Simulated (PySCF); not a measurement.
Lewis adducts of In(CH3)3. Gas-phase values, no solvent. One relaxed conformer stands for each flexible species; it need not be the lowest. Strings in code marks are SMILES.

Level of theory: PBE-D3(BJ)/def2-TZVP // B3LYP-D3(BJ)/def2-SVP run with PySCF. All candidates: neutral, multiplicity 1. Excitations are Tamm–Dancoff values on a coarser integration grid. The basis has no diffuse functions, so Rydberg states are missing or too high.

```yaml
S1 excitation (TDA): 6.50 eV
HOMO: -6.17 eV
HOMO–LUMO gap: 6.37 eV
```

**Question.** Name which member has these values.
A) `CO`
B) `c1ccncc1`
C) [In(CH3)3(NH3)]
D) `COC`

**Answer.** A, `CO`. The others give `c1ccncc1`: 4.35 eV, -5.84 eV, 4.04 eV; [In(CH3)3(NH3)]: 4.36 eV, -5.27 eV, 4.32 eV; `COC`: 6.46 eV, -5.84 eV, 6.38 eV
